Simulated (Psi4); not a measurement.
# C3H3 (propargyl radical): UB2PLYP/def2-SVPD (density fitting for correlation)

Aim: the vertical ionisation energy of C3H3 (propargyl radical) at UB2PLYP/def2-SVPD (density fitting for correlation), from 2 runs. 

Program for the calculation: Psi4 1.11.

1 further run of the same task is left out (set aside as unsound or not needed).

## Step 1: Starting point

C3H3 has 6 atoms, charge 0, and is taken as a doublet. As SMILES, `[CH]=C=C`. Geometry: relaxed at PBE0-D4/def2-TZVP.

Bond lengths: C1–C2 1.221 Å, C2–C3 1.363 Å, C1–H4 1.064 Å, C3–H5 1.083 Å, C3–H6 1.083 Å. Angles: C1–C2–C3 180.0°, C2–C1–H4 180.0°, C2–C3–H5 120.7°, C2–C3–H6 120.7°, H5–C3–H6 118.5°.

## Step 2: A single-point energy at UB2PLYP/def2-SVPD (density fitting for correlation)

job.inp reads:

```
memory 1600 mb

molecule mol {
  0 2
  C     -1.297370    -0.372050    -0.660670
  C     -0.243330    -0.069800    -0.124030
  C      0.933680     0.267820     0.475340
  H     -2.216040    -0.635710    -1.128070
  H      1.865050     0.234380    -0.075790
  H      0.958010     0.575350     1.513210
  symmetry c1
  no_reorient
  no_com
}

set {
  basis def2-SVPD
  reference uks
  puream true
  e_convergence 1e-09
  d_convergence 1e-08
  scf_type pk
  dft_radial_points 99
  dft_spherical_points 590
  num_frozen_docc 3
  maxiter 100
}

e, wfn = energy("b2plyp", return_wfn=True)
```

Run with:

```console
$ psi4 job.inp job.out -n 1
```

job.out:

```text
[...]
  Running in c1 symmetry.
[...]
  Nuclear repulsion =   53.510885481215979
[...]
  Multiplicity = 2
[...]
  Nalpha       = 11
  Nbeta        = 10
[...]
    Number of basis functions: 84
[...]
   @UKS iter   1:  -115.55573082188357   -6.37914e-01   4.89309e-03 ADIIS/DIIS
[...]
   @UKS iter  15:  -115.66473802090130   -4.57590e-12   5.11227e-09 DIIS
[...]
   @S^2 Observed:                8.066628629E-01
[...]
    Orbital Energies [Eh]
    ---------------------
    Alpha Occupied:
       1A    -10.657477     2A    -10.642801     3A    -10.638328
       4A     -0.903394     5A     -0.812013     6A     -0.620366
       7A     -0.554567     8A     -0.524623     9A     -0.410511
      10A     -0.334683    11A     -0.273974
    Alpha Virtual:
      12A      0.054722    13A      0.081495    14A      0.082026
      15A      0.112718    16A      0.126951    17A      0.167238
      18A      0.177506    19A      0.205193    20A      0.225238
      21A      0.227195    22A      0.229492    23A      0.244699
      24A      0.287839    25A      0.300155    26A      0.309226
[...]
  @UKS Final Energy:  -115.66473802090130
   => Energetics <=
    Nuclear Repulsion Energy =             53.5108854812159791
    One-Electron Energy =                -260.0814290012777974
    Two-Electron Energy =                  99.1691004078003004
    DFT Exchange-Correlation Energy =      -8.2632949086397716
    Empirical Dispersion Energy =           0.0000000000000000
    VV10 Nonlocal Energy =                  0.0000000000000000
    Total Energy =                       -115.6647380209012965
[...]
 Multipole Moments:
 ------------------------------------------------------------------------------------
     Multipole            Electronic (a.u.)      Nuclear  (a.u.)        Total (a.u.)
 ------------------------------------------------------------------------------------
 L = 1.  Multiply by 2.5417464519 to convert [e a0] to [Debye]
 Dipole X            :          5.7791355           -5.7355078            0.0436277
 Dipole Y            :          1.6568054           -1.6443641            0.0124413
 Dipole Z            :          2.9454405           -2.9230473            0.0223932
 Magnitude           :                                                    0.0505927
[...]
```

Run time: 18 s. Hardware: 1 thread of Intel Xeon 6975P-C (Granite Rapids), shared host; peak memory 1.1 GiB.

## Step 3: The singlet cation

input.in reads:

```
memory 1.6 GB

molecule molecule1 {
  1 1
  C     -1.297370    -0.372050    -0.660670
  C     -0.243330    -0.069800    -0.124030
  C      0.933680     0.267820     0.475340
  H     -2.216040    -0.635710    -1.128070
  H      1.865050     0.234380    -0.075790
  H      0.958010     0.575350     1.513210
  symmetry c1
  no_reorient
  no_com
}

set {
  puream true
  e_convergence 1e-09
  d_convergence 1e-08
  scf_type pk
  dft_radial_points 99
  dft_spherical_points 590
  num_frozen_docc 3
}

result, w = energy('b2plyp/def2-SVPD', return_wfn=True)
```

Run with:

```console
$ psi4 -n 1 input.in input.out
```

input.out:

```text
[...]
  Running in c1 symmetry.
[...]
  Nuclear repulsion =   53.510885481215979
[...]
  Multiplicity = 1
[...]
  Nalpha       = 10
  Nbeta        = 10
[...]
    Number of basis functions: 84
[...]
   @RKS iter   1:  -115.31483480451455   -3.97018e-01   2.94112e-03 DIIS/ADIIS
[...]
   @RKS iter  11:  -115.35138181528824   -9.08074e-12   1.51154e-09 DIIS
[...]
    Orbital Energies [Eh]
    ---------------------
    Doubly Occupied:
       1A    -10.995055     2A    -10.958179     3A    -10.918122
       4A     -1.185926     5A     -1.083611     6A     -0.889408
       7A     -0.840775     8A     -0.809491     9A     -0.645785
      10A     -0.607847
[...]
  @RKS Final Energy:  -115.35138181528824
   => Energetics <=
    Nuclear Repulsion Energy =             53.5108854812159791
    One-Electron Energy =                -254.0180982619830843
    Two-Electron Energy =                  93.2595311324809728
    DFT Exchange-Correlation Energy =      -8.1037001670021063
    Empirical Dispersion Energy =           0.0000000000000000
    VV10 Nonlocal Energy =                  0.0000000000000000
    Total Energy =                       -115.3513818152882351
[...]
 Multipole Moments:
 ------------------------------------------------------------------------------------
     Multipole            Electronic (a.u.)      Nuclear  (a.u.)        Total (a.u.)
 ------------------------------------------------------------------------------------
 L = 1.  Multiply by 2.5417464519 to convert [e a0] to [Debye]
 Dipole X            :          5.6960050           -5.7355078           -0.0395028
 Dipole Y            :          1.6330895           -1.6443641           -0.0112746
 Dipole Z            :          2.9029867           -2.9230473           -0.0200605
 Magnitude           :                                                    0.0457166
[...]
```

It took 9.6 s on 1 thread of Intel Xeon 6975P-C (Granite Rapids), shared host; peak memory 1.1 GiB.

## Step 4: What came out

Level: UB2PLYP/def2-SVPD (density fitting for correlation), 3 core orbitals frozen.

| quantity | value |
| --- | --- |
| doublet C3H3: total energy | -115.79128 Eh |
| doublet C3H3: HOMO energy (SCF part's orbitals) (highest over α and β) | -7.46 eV |
| doublet C3H3: LUMO energy (SCF part's orbitals) (lowest over α and β) | -0.83 eV |
| doublet C3H3: ⟨S²⟩ | 0.807 |
| singlet cation: total energy | -115.47742 Eh |
| singlet cation: HOMO energy (SCF part's orbitals) | -16.54 eV |
| singlet cation: LUMO energy (SCF part's orbitals) | -9.55 eV |
| singlet cation: HOMO–LUMO gap (SCF part's orbitals) | 6.99 eV |
| vertical ionisation energy (to the singlet cation) | 8.541 eV |

In words: Removing an electron at fixed nuclei costs 8.54 eV (197 kcal/mol). Only the singlet of the ionised species was computed; a triplet could lie lower.
